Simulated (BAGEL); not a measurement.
**H2O2 (hydrogen peroxide): HF/6-31G(d) (density fitting with qzvpp-jkfit, spherical functions)**

What is the vertical ionisation energy of H2O2 (hydrogen peroxide) at HF/6-31G* (density fitting with qzvpp-jkfit, spherical functions)? 

Program for the calculation: BAGEL 1.2.2.

2 further runs of the same task are left out: 2 set aside as unsound or not needed.

## 1. Starting point

H2O2 has 4 atoms, charge 0, and is taken as a singlet. As SMILES, `OO`. Geometry: relaxed at PBE0-D4/def2-TZVP.

Bond lengths: O1–O2 1.426 Å, O1–H3 0.965 Å, O2–H4 0.965 Å. Angles: O1–O2–H4 101.1°, O2–O1–H3 101.1°.

## 2. The energy at HF/6-31G(d) (density fitting with qzvpp-jkfit, spherical functions)

input.json

```json
{ "bagel" : [

{
  "title" : "molecule",
  "basis" : "6-31gs.json",
  "df_basis" : "qzvpp-jkfit",
  "angstrom" : true,
  "geometry" : [
    { "atom" : "O", "xyz" : [      -0.486800,      -0.581100,       0.030600 ] },
    { "atom" : "O", "xyz" : [       0.048300,       0.728400,       0.206900 ] },
    { "atom" : "H", "xyz" : [       0.186400,      -1.117000,       0.467400 ] },
    { "atom" : "H", "xyz" : [       0.252100,       0.969800,      -0.704900 ] }
  ]
},

{
  "title" : "hf"
},

{
  "title" : "print",
  "file" : "orbitals.molden",
  "orbitals" : true
}

]}
```

The basis set 6-31G* is read from a file made from the Basis Set Exchange's data (not shown).

On the command line:

```sh
$ BAGEL_NUM_THREADS=1 BAGEL input.json > input.out
```

Standard output:

```text
* using 1 threads per process

  ===============================================================
  ===============================================================

  *** Geometry ***

  { "atom" : "O", "xyz" : [     -0.919919,     -1.098120,      0.057826 ] },
  { "atom" : "O", "xyz" : [      0.091274,      1.376477,      0.390984 ] },
  { "atom" : "H", "xyz" : [      0.352245,     -2.110824,      0.883258 ] },
  { "atom" : "H", "xyz" : [      0.476400,      1.832656,     -1.332068 ] },

  Number of auxiliary basis functions:      190

  Since a DF basis is specified, we compute 2- and 3-index integrals:
    o Being stored without compression. Storage requirement is 0.002 GB

  Number of basis functions:       32
  Number of electrons      :       18

    * METHOD: MOLECULE                             0.03

  *** RHF ***

  === Nuclear Repulsion ===
    37.2831187737

      * DIIS with orbital gradients will be used.

  === RHF iteration (6-31gs.json) ===
      0       -150.68248780          0.03081229           0.00
      1       -150.74797413          0.01201112           0.00
      2       -150.76070576          0.00226152           0.00
      3       -150.76113810          0.00041781           0.00
      4       -150.76116243          0.00010506           0.00
      5       -150.76116506          0.00002526           0.00
      6       -150.76116524          0.00000956           0.00
      7       -150.76116528          0.00000340           0.00
      8       -150.76116528          0.00000152           0.00
      9       -150.76116528          0.00000043           0.00
     10       -150.76116528          0.00000008           0.00
     11       -150.76116528          0.00000001           0.00
     12       -150.76116528          0.00000000           0.00
    * SCF iteration converged.

    * Permanent dipole moment:
           (   -0.677771,     0.227575,     0.367079) a.u.

    * METHOD: HF                                   0.06

    * METHOD: PRINT                                0.00

  ===============================================================
```

Wall time 0.24 s (1 thread of Arm Neoverse V2, shared host).

## 3. The doublet cation

hf.json

```json
{ "bagel": [

{
  "title": "molecule",
  "basis": "6-31gs.json",
  "df_basis": "qzvpp-jkfit",
  "angstrom": "true",
  "geometry": [
    { "atom": "O", "xyz": [      -0.486800,      -0.581100,       0.030600 ] },
    { "atom": "O", "xyz": [       0.048300,       0.728400,       0.206900 ] },
    { "atom": "H", "xyz": [       0.186400,      -1.117000,       0.467400 ] },
    { "atom": "H", "xyz": [       0.252100,       0.969800,      -0.704900 ] }
  ]
},

{
  "title": "uhf",
  "charge": 1,
  "nopen": 1
},

{
  "title": "print",
  "file": "orbitals.molden",
  "orbitals": "true"
}

]}
```

The basis set 6-31G* is read from a file made from the Basis Set Exchange's data (not shown).

On the command line:

```sh
$ BAGEL_NUM_THREADS=1 BAGEL hf.json > hf.out
```

Standard output:

```text
* using 1 threads per process

  ===============================================================
  ===============================================================

  *** Geometry ***

  { "atom" : "O", "xyz" : [     -0.919919,     -1.098120,      0.057826 ] },
  { "atom" : "O", "xyz" : [      0.091274,      1.376477,      0.390984 ] },
  { "atom" : "H", "xyz" : [      0.352245,     -2.110824,      0.883258 ] },
  { "atom" : "H", "xyz" : [      0.476400,      1.832656,     -1.332068 ] },

  Number of auxiliary basis functions:      190

  Since a DF basis is specified, we compute 2- and 3-index integrals:
    o Being stored without compression. Storage requirement is 0.002 GB

  Number of basis functions:       32
  Number of electrons      :       18

    * METHOD: MOLECULE                             0.02

  *** Open-shell HF ***

  === Nuclear Repulsion ===
    37.2831187737

      * DIIS with orbital gradients will be used.

  === UHF iteration (6-31gs.json) ===
      0       -150.30883361          0.04206577           0.00
      1       -150.34712376          0.00683996           0.00
      2       -150.34960502          0.00182642           0.00
      3       -150.35002002          0.00055979           0.00
      4       -150.35009463          0.00021403           0.00
      5       -150.35011038          0.00007338           0.00
      6       -150.35011200          0.00004173           0.00
      7       -150.35011263          0.00002027           0.00
      8       -150.35011275          0.00000504           0.00
      9       -150.35011275          0.00000321           0.00
     10       -150.35011275          0.00000086           0.00
     11       -150.35011275          0.00000050           0.00
     12       -150.35011275          0.00000051           0.00
     13       -150.35011275          0.00000052           0.00
     14       -150.35011275          0.00000042           0.00
     15       -150.35011275          0.00000033           0.00
     16       -150.35011275          0.00000028           0.00
     17       -150.35011275          0.00000024           0.00
     18       -150.35011275          0.00000024           0.00
     19       -150.35011275          0.00000023           0.00
     20       -150.35011275          0.00000023           0.00
     21       -150.35011275          0.00000015           0.00
     22       -150.35011275          0.00000006           0.00
     23       -150.35011275          0.00000002           0.00
     24       -150.35011275          0.00000001           0.00
     25       -150.35011275          0.00000000           0.00
    * SCF iteration converged.

    * S^2 (UHF) is 0.7670

    * Permanent dipole moment:
           (   -0.681499,     0.228804,     0.369093) a.u.

    * METHOD: UHF                                  0.14

    * METHOD: PRINT                                0.00

  ===============================================================
```

Wall time 0.32 s (1 thread of Arm Neoverse V2, shared host).

## 4. Results

Level: HF/6-31G* (density fitting with qzvpp-jkfit, spherical functions).

| quantity | value |
| --- | --- |
| singlet H2O2: total energy | -150.76117 Eh |
| singlet H2O2: dipole moment | 2.04 D |
| singlet H2O2: HOMO energy | -12.92 eV |
| singlet H2O2: LUMO energy | 6.02 eV |
| singlet H2O2: HOMO–LUMO gap | 18.94 eV |
| doublet cation: total energy | -150.35011 Eh |
| doublet cation: ⟨S²⟩ | 0.767 |
| vertical ionisation energy (to the doublet cation) | 11.185 eV |

**Reading.** The vertical ionisation energy comes to 11.19 eV (258 kcal/mol). −ε(HOMO) before ionisation, 12.92 eV, is 1.73 eV above this ionisation energy.
